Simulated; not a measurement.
The gradient vanishes at this geometry of CH2O.

```xyz
4

C     -0.0107     0.0012     0.0000
O      1.1914    -0.1320    -0.0007
H     -0.6938    -0.8683     0.0039
H     -0.4869     0.9992    -0.0032
```
Charge 0, spin multiplicity 1.

Problem. Is this stationary point a minimum or a saddle point for frozen-core CCSD(T)/def2-TZVP, unrestricted? Give the evidence from the Hessian.

Solution. Minimum. Vibrational wavenumbers (cm⁻¹): 1188, 1272, 1536, 1773, 2922, 2992. No other multiplicity that converged ends lower. At this point <S²> of the reference = 0.00.
